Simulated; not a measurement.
System: CsCl-type CsAu. Method: LDA (plane waves, PAW).

Run with plane-wave cutoff 520 eV, 8×8×8 k mesh, Fermi–Dirac smearing 0.01 eV, scalar-relativistic PAW data made under PBE.

Computed at the level's own relaxed cell.

Give the computed band gap, smallest direct gap on the k points sampled, Γ–Γ gap and lattice parameter a.


band gap: 0.69 eV
smallest direct gap on the k points sampled: 1.12 eV
Γ–Γ gap: 6.38 eV
lattice parameter a: 4.045 Å

Note: the volume lies 14 % below that of the published cell.

Spin–orbit coupling is not included; with these elements it can move the gap by several tenths of an eV or more.

Static lattice: no zero-point or thermal effects.

The result took around 7 core-seconds (rough).

The program is a quantum-chemistry and plane-wave code.
